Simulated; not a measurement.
Results of r²SCANh (plane waves, PAW) for rock-salt YN.

Numerical settings: plane-wave cutoff 600 eV, 10×10×10 k mesh, scalar-relativistic PAW data made under PBE.

Computed at the level's own relaxed cell.

Task: What does this level give for the polycrystal shear modulus (Hill average), Poisson ratio, Voigt–Reuss–Hill bulk modulus and Young modulus?

Result: 
polycrystal shear modulus (Hill average): 131 GPa
Poisson ratio: 0.197
Voigt–Reuss–Hill bulk modulus: 173 GPa
Young modulus: 314 GPa

Elastic constants are with the ions relaxed.

The computed numbers hold no vibrational or temperature effects.

Computing time: around 40 core-minutes (rough).
